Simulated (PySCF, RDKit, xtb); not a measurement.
Dimer: HCl (SMILES Cl) (first 2 atoms) with H2S (SMILES S); geometry from B3LYP-D3(BJ)/def2-TZVP, rigid monomers moved along the line of their centres of mass till H2···S3 is 3.34 Å.
(charge 0, multiplicity 1):
```xyz
5

Cl     0.55359     0.18616    -0.62661
H      0.47257     0.34889     0.66054
S      0.20649     0.47764     3.99007
H     -0.92468    -0.24666     3.96723
H      0.97651    -0.61378     4.13341
```

Counterpoise-corrected where a basis set is named; no monomer relaxation. Rows marked so take none. RDKit's UFF carries no charges.

Rows in 3-21G carry no dispersion term and start afresh at each structure.

Programs: PySCF for 3-21G rows; RDKit for the force fields; xtb for the GFN methods. 

Task: One of these levels gives -2.20 kcal/mol for the interaction energy. Which one is it?
A. GFN-FF
B. B3LYP/3-21G (no counterpoise)
C. UFF

Result: B, B3LYP/3-21G (no counterpoise). The others give -0.35 (UFF), -1.55 (GFN-FF)
